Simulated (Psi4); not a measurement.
# MP2/cc-pVDZ (density fitting, density fitting for correlation, sweep point 3) run of SiH4O2 (Si(OH)2H2)

Aim: the vertical singlet–triplet gap of SiH4O2 (Si(OH)2H2) at MP2/cc-pVDZ (density fitting, density fitting for correlation, sweep point 3), from 2 runs. 

Program for the calculation: Psi4 1.11.

**1. The molecule**

The species is SiH4O2 (7 atoms), meant as a singlet with charge 0. As SMILES, `[H][Si]([H])(O)O`. The shape is that of a GFN2-xTB optimisation. This is one conformer, not always the lowest.

Bond lengths: Si1–O2 1.634 Å, Si1–O4 1.617 Å, O2–H3 0.951 Å, O4–H5 0.954 Å, Si1–H6 1.456 Å, Si1–H7 1.462 Å. Angles: O2–Si1–O4 105.5°, Si1–O2–H3 120.5°, O2–Si1–H6 111.7°, O2–Si1–H7 109.2°, O4–Si1–H6 106.2°, O4–Si1–H7 110.7°, Si1–O4–H5 119.4°, H6–Si1–H7 113.2°.

**2. A single-point energy at MP2/cc-pVDZ (density fitting, density fitting for correlation, sweep point 3)**

job.py

```python
import psi4

psi4.set_memory('1600 MB')
psi4.set_num_threads(1)
psi4.set_output_file('psi4.out', False)

molecule = psi4.geometry("""
0 1
Si    -0.252250     0.063680    -0.346570
O     -0.197710     0.044490     1.286260
H     -0.995730     0.127050     1.796570
O      1.284180    -0.072860    -0.831830
H      1.933660    -0.433900    -0.234220
H     -0.726770     1.342670    -0.855030
H     -1.045380    -1.071130    -0.815180
symmetry c1
""")

psi4.set_options({
    'puream': True,
    'scf_type': 'df',
    'num_frozen_docc': 7,
    'd_convergence': 0.0001,
    'e_convergence': 0.0001,
})

e = psi4.energy('mp2/cc-pVDZ')
print(f'total energy {e:.8f} hartree = {e * 27.211386:.5f} eV')
```

Launch:

```
python job.py
```

psi4.out:

```text
[...]
  Running in c1 symmetry.
[...]
  Nuclear repulsion =  122.218765821461602
[...]
  Multiplicity = 1
[...]
  Nalpha       = 17
  Nbeta        = 17
[...]
    Number of basis functions: 66
[...]
   @DF-RHF iter   1:  -440.93629200843418   -6.93204e-01   8.47780e-03 DIIS/ADIIS
[...]
   @DF-RHF iter   5:  -441.06824478871897   -2.37236e-05   1.85583e-05 DIIS
[...]
    Orbital Energies [Eh]
    ---------------------
    Doubly Occupied:
       1A    -68.821735     2A    -20.556915     3A    -20.549502
       4A     -6.165723     5A     -4.273809     6A     -4.272582
       7A     -4.270932     8A     -1.359335     9A     -1.330655
      10A     -0.777725    11A     -0.708981    12A     -0.617807
      13A     -0.578391    14A     -0.543335    15A     -0.518775
      16A     -0.509537    17A     -0.440555
[...]
  @DF-RHF Final Energy:  -441.06824478871897
   => Energetics <=
    Nuclear Repulsion Energy =            122.2187658214616022
    One-Electron Energy =                -853.9809354502183396
    Two-Electron Energy =                 290.6939248400377664
    Total Energy =                       -441.0682447887189710
[...]
 Multipole Moments:
 ------------------------------------------------------------------------------------
     Multipole            Electronic (a.u.)      Nuclear  (a.u.)        Total (a.u.)
 ------------------------------------------------------------------------------------
 L = 1.  Multiply by 2.5417464519 to convert [e a0] to [Debye]
 Dipole X            :          0.8828891           -1.3424591           -0.4595701
 Dipole Y            :         -0.0471319           -0.1081995           -0.1553314
 Dipole Z            :          0.4865611            0.0433564            0.5299174
 Magnitude           :                                                    0.7184323
[...]
```

The script printed:

```text
total energy -441.54303727 hartree = -12014.99802 eV
```

Run time: 1.9 s. Hardware: 1 thread of Intel Xeon Platinum 8375C at 2.90GHz (Ice Lake), shared host; peak memory 0.26 GiB.

**3. The triplet, same level**

run.py

```python
import psi4

psi4.set_memory('1600 MB')
psi4.set_num_threads(1)
psi4.core.set_output_file('psi4.out', False)

m = psi4.geometry("""
0 3
Si    -0.252250     0.063680    -0.346570
O     -0.197710     0.044490     1.286260
H     -0.995730     0.127050     1.796570
O      1.284180    -0.072860    -0.831830
H      1.933660    -0.433900    -0.234220
H     -0.726770     1.342670    -0.855030
H     -1.045380    -1.071130    -0.815180
units angstrom
symmetry c1
""")

psi4.set_options({
    'basis': 'cc-pVDZ',
    'reference': 'uhf',
    'puream': True,
    'scf_type': 'df',
    'num_frozen_docc': 7,
    'd_convergence': 0.0001,
    'e_convergence': 0.0001,
    'maxiter': 150,
})

result = psi4.energy("mp2")
print(f'total energy {result:.8f} hartree = {result * 27.211386:.5f} eV')
```

Launch:

```
python run.py
```

psi4.out:

```text
[...]
  Running in c1 symmetry.
[...]
  Nuclear repulsion =  122.218765821461602
[...]
  Multiplicity = 3
[...]
  Nalpha       = 18
  Nbeta        = 16
[...]
    Number of basis functions: 66
[...]
   @DF-UHF iter   1:  -440.60074980422718   -3.57662e-01   8.35671e-03 ADIIS/DIIS
[...]
   @DF-UHF iter  12:  -440.74955304516931   -7.84627e-06   2.73904e-05 DIIS
[...]
   @S^2 Observed:                2.034268082E+00
[...]
    Orbital Energies [Eh]
    ---------------------
    Alpha Occupied:
       1A    -68.837947     2A    -20.577250     3A    -20.575234
       4A     -6.180980     5A     -4.290873     6A     -4.288942
       7A     -4.286661     8A     -1.384561     9A     -1.356862
      10A     -0.816989    11A     -0.726344    12A     -0.689111
      13A     -0.638153    14A     -0.573211    15A     -0.561500
      16A     -0.542182    17A     -0.522268    18A     -0.113840
    Alpha Virtual:
      19A      0.167459    20A      0.178662    21A      0.231019
      22A      0.253227    23A      0.265893    24A      0.372889
      25A      0.412507    26A      0.517584    27A      0.535114
[...]
  @DF-UHF Final Energy:  -440.74955304516931
   => Energetics <=
    Nuclear Repulsion Energy =            122.2187658214616022
    One-Electron Energy =                -853.1897378479372946
    Two-Electron Energy =                 290.2214189813063854
    Total Energy =                       -440.7495530451693071
  UHF NO Occupations:
  HONO-2 :   16  A 1.9888916
  HONO-1 :   17  A 1.0000000
[...]
 Multipole Moments:
 ------------------------------------------------------------------------------------
     Multipole            Electronic (a.u.)      Nuclear  (a.u.)        Total (a.u.)
 ------------------------------------------------------------------------------------
 L = 1.  Multiply by 2.5417464519 to convert [e a0] to [Debye]
 Dipole X            :          1.2589709           -1.3424591           -0.0834882
 Dipole Y            :         -0.2757286           -0.1081995           -0.3839281
 Dipole Z            :          0.2234946            0.0433564            0.2668510
 Magnitude           :                                                    0.4749532
[...]
```

Standard output:

```text
total energy -441.23703801 hartree = -12006.67136 eV
```

It took 1.9 s on 1 thread of Intel Xeon Platinum 8375C at 2.90GHz (Ice Lake), shared host; peak memory 0.26 GiB.

**4. Outcome**

At MP2/cc-pVDZ (density fitting, density fitting for correlation, sweep point 3), 7 core orbitals frozen:

| quantity | value |
| --- | --- |
| singlet: total energy | -441.54304 Eh |
| singlet: HOMO energy (Hartree–Fock orbitals) | -11.99 eV |
| singlet: LUMO energy (Hartree–Fock orbitals) | 4.56 eV |
| singlet: HOMO–LUMO gap (Hartree–Fock orbitals) | 16.55 eV |
| singlet: correlation energy (7 core orbitals frozen) | -474.8 mEh |
| triplet: total energy | -441.23704 Eh |
| triplet: HOMO energy (Hartree–Fock orbitals) (highest over α and β) | -3.10 eV |
| triplet: correlation energy (7 core orbitals frozen) | -487.5 mEh |
| triplet: ⟨S²⟩ of the reference determinant | 2.034 |
| vertical energy of the triplet above the singlet | 8.327 eV |

At this shape the triplet lies 8.33 eV (803 kJ/mol) above the singlet.
